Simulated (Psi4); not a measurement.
# HF/STO-3G run of C4H6 (Bicyclo[1.1.0]butane)

Aim: the vertical ionisation energy of C4H6 (Bicyclo[1.1.0]butane) at HF/STO-3G, from 2 runs. 

The results are computed with Psi4 1.11.

4 further runs of the same task are left out: 1 that didn't finish, 3 set aside as unsound or not needed.

## Step 1: The structure to begin with

The species is C4H6 (10 atoms), meant as a singlet with charge 0. SMILES: `C1C2CC12`. The coordinates come from a PBE0-D4/def2-TZVP relaxation.

Bond lengths: C1–C2 1.489 Å, C2–C3 1.489 Å, C1–C4 1.489 Å, C2–C4 1.478 Å, C3–C4 1.489 Å, C1–H5 1.086 Å, C1–H6 1.091 Å, C2–H7 1.078 Å, C3–H8 1.091 Å, C3–H9 1.086 Å, C4–H10 1.078 Å. Some angles: C1–C2–C3 98.3°, C1–C2–C4 60.3°, C3–C2–C4 60.3°, C2–C1–C4 59.5°, C2–C3–C4 59.5°, C1–C4–C2 60.3°, C1–C4–C3 98.3°, C2–C4–C3 60.3°, C1–C2–H7 130.1°, C3–C2–H7 130.1°.

## Step 2: A single-point energy at HF/STO-3G

Input file c4h6.xyz:

```xyz
10
C4H6
C     -0.500360     0.926240    -0.506260
C     -0.480080    -0.553570    -0.339790
C      0.234320    -0.614330     0.965540
C      0.762290     0.222750    -0.147350
H     -0.581140     1.306650    -1.520300
H     -0.999060     1.537560     0.247130
H     -0.700790    -1.335320    -1.047900
H     -0.206710    -0.123920     1.834450
H      0.771970    -1.530770     1.190450
H      1.699560     0.164700    -0.675970
```

Input file run.py:

```python
import psi4

psi4.set_memory(1600000000)
psi4.set_num_threads(1)
psi4.core.set_output_file('c4h6.out', False)

with open('c4h6.xyz') as f:
    atoms = ''.join(f.readlines()[2:])
geom = psi4.geometry('0 1\n' + atoms + 'symmetry c1\nno_reorient\nno_com')

psi4.set_options(dict(puream=True, e_convergence=1e-09, d_convergence=1e-08, scf_type='pk'))

result = psi4.energy("scf/STO-3G")
print(f'scf/STO-3G energy: {result:.10f} Eh')
```

Run with:

```sh
python run.py
```

c4h6.out, cut to the lines that bear on the results:

```text
[...]
  Running in c1 symmetry.
[...]
  Nuclear repulsion =  116.967317409874767
[...]
  Multiplicity = 1
[...]
  Nalpha       = 15
  Nbeta        = 15
[...]
    Number of basis functions: 26
[...]
   @RHF iter   1:  -152.98676929308760   -2.82239e+00   4.98019e-03 DIIS/ADIIS
[...]
   @RHF iter   9:  -152.99967964970583    0.00000e+00   1.09524e-09 DIIS
[...]
    Orbital Energies [Eh]
    ---------------------
    Doubly Occupied:
       1A    -11.057189     2A    -11.057049     3A    -11.034266
       4A    -11.033954     5A     -1.177661     6A     -0.890076
       7A     -0.750563     8A     -0.745549     9A     -0.659529
      10A     -0.555132    11A     -0.547540    12A     -0.475703
      13A     -0.422828    14A     -0.397262    15A     -0.309335
[...]
  @RHF Final Energy:  -152.99967964970583
   => Energetics <=
    Nuclear Repulsion Energy =            116.9673174098747666
    One-Electron Energy =                -437.7067259056155990
    Two-Electron Energy =                 167.7397288460349785
    Total Energy =                       -152.9996796497058256
[...]
 Multipole Moments:
 ------------------------------------------------------------------------------------
     Multipole            Electronic (a.u.)      Nuclear  (a.u.)        Total (a.u.)
 ------------------------------------------------------------------------------------
 L = 1.  Multiply by 2.5417464519 to convert [e a0] to [Debye]
 Dipole X            :         -0.0419439            0.1527844            0.1108405
 Dipole Y            :          0.0487017           -0.1786925           -0.1299908
 Dipole Z            :          0.0718455           -0.2632388           -0.1913933
 Magnitude           :                                                    0.2565436
[...]
```

Standard output:

```text
scf/STO-3G energy: -152.9996796497 Eh
```

It took 4.5 s on 1 thread of Intel Xeon Platinum 8259CL at 2.50GHz (Skylake/Cascade Lake), shared host; peak memory 0.18 GiB.

## Step 3: The doublet cation: energy and gradient at UHF/STO-3G

Input file job.py:

```python
import psi4

psi4.set_memory('1600 MB')
psi4.set_num_threads(1)
psi4.core.set_output_file('output.dat', False)

molecule = psi4.geometry("""
1 2
C
C 1 1.489282
C 2 1.489277 1 98.33979
C 2 1.477562 3 60.26038 1 48.61164
H 1 1.086054 2 116.96331 4 106.90453
H 1 1.090876 5 114.49055 2 -146.17489
H 2 1.07762 4 129.71318 3 -119.37528
H 3 1.090878 2 119.06915 7 -132.74394
H 3 1.086054 8 114.49021 2 -145.41238
H 4 1.077629 2 129.72603 7 -0.00017
units angstrom
symmetry c1
""")

psi4.set_options({
    'reference': 'uhf',
    'puream': True,
    'e_convergence': 1e-09,
    'd_convergence': 1e-08,
    'scf_type': 'pk',
    'maxiter': 100,
})

e, wfn = psi4.gradient("scf/STO-3G", molecule=molecule, return_wfn=True)
psi4.oeprop(wfn, "QUADRUPOLE", "MAYER_INDICES", "LOWDIN_CHARGES", title="SCF")
print('gradient / Eh bohr^-1')
print(e.np.round(6))
print(f'energy = {wfn.energy():.10f} Eh')
```

Run with:

```sh
python job.py
```

output.dat, cut to the lines that bear on the results:

```text
[...]
  Running in c1 symmetry.
[...]
  Nuclear repulsion =  116.967319342672866
[...]
  Multiplicity = 2
[...]
  Nalpha       = 15
  Nbeta        = 14
[...]
    Number of basis functions: 26
[...]
   @UHF iter   1:  -152.65413186053354   -2.48975e+00   1.23883e-02 ADIIS/DIIS
[...]
   @UHF iter  14:  -152.73579052444686   -8.52651e-14   3.08360e-09 DIIS
[...]
   @S^2 Observed:                7.962394189E-01
[...]
    Orbital Energies [Eh]
    ---------------------
    Alpha Occupied:
       1A    -11.427317     2A    -11.427041     3A    -11.359155
       4A    -11.359011     5A     -1.537649     6A     -1.182103
       7A     -1.081515     8A     -1.053784     9A     -0.954187
      10A     -0.852442    11A     -0.843076    12A     -0.754129
      13A     -0.743939    14A     -0.706952    15A     -0.679089
    Alpha Virtual:
      16A      0.065817    17A      0.270793    18A      0.290600
      19A      0.350568    20A      0.365852    21A      0.376241
      22A      0.443845    23A      0.474130    24A      0.543832
      25A      0.548304    26A      0.599779
[...]
  @UHF Final Energy:  -152.73579052444686
   => Energetics <=
    Nuclear Repulsion Energy =            116.9673193426728659
    One-Electron Energy =                -428.4289770771239318
    Two-Electron Energy =                 158.7258672100042247
    Total Energy =                       -152.7357905244468554
  UHF NO Occupations:
  HONO-2 :   13  A 1.9974291
  HONO-1 :   14  A 1.9834030
[...]
  -Total Gradient:
     Atom            X                  Y                   Z
    ------   -----------------  -----------------  -----------------
       1        0.020548477665    -0.029296686590     0.006865751125
       2       -0.131696461598    -0.071987882176    -0.062198344619
       3        0.020543224526     0.002549126270    -0.029987863598
       4        0.074153977574     0.109397452167     0.094533635644
       5       -0.000436090557    -0.001669877936     0.002529760348
       6       -0.002892460047     0.007996005682    -0.005446571536
       7        0.007599429763    -0.010996080378    -0.009502376503
       8       -0.002891684515    -0.004230591218     0.008700875648
       9       -0.000434925956     0.002261880123    -0.002018323935
      10        0.015506513145    -0.004023345943    -0.003476542574
[...]
 Multipole Moments:
[...]
```

On the terminal:

```text
gradient / Eh bohr^-1
[[ 0.020548 -0.029297  0.006866]
 [-0.131696 -0.071988 -0.062198]
 [ 0.020543  0.002549 -0.029988]
 [ 0.074154  0.109397  0.094534]
 [-0.000436 -0.00167   0.00253 ]
 [-0.002892  0.007996 -0.005447]
 [ 0.007599 -0.010996 -0.009502]
 [-0.002892 -0.004231  0.008701]
 [-0.000435  0.002262 -0.002018]
 [ 0.015507 -0.004023 -0.003477]]
energy = -152.7357905244 Eh
```

Wall time 4.5 s (1 thread of Intel Xeon Platinum 8259CL at 2.50GHz (Skylake/Cascade Lake), shared host); peak memory 0.18 GiB.

## Step 4: Summary of results

Level: HF/STO-3G.

| quantity | value |
| --- | --- |
| singlet C4H6: total energy | -152.99968 Eh |
| singlet C4H6: dipole moment | 0.65 D |
| singlet C4H6: HOMO energy | -8.42 eV |
| singlet C4H6: LUMO energy | 11.20 eV |
| singlet C4H6: HOMO–LUMO gap | 19.62 eV |
| doublet cation: total energy | -152.73579 Eh |
| doublet cation: HOMO energy (highest over α and β) | -18.48 eV |
| doublet cation: LUMO energy (lowest over α and β) | -5.90 eV |
| doublet cation: ⟨S²⟩ | 0.796 |
| doublet cation: largest force on an atom | 8.356 eV/Å |
| vertical ionisation energy (to the doublet cation) | 7.181 eV |

**Reading.** Removing an electron at fixed nuclei costs 7.18 eV (693 kJ/mol). −ε(HOMO) before ionisation, 8.42 eV, is 1.24 eV above this ionisation energy. In a minimal basis such a difference can be off by several eV, whatever the method.
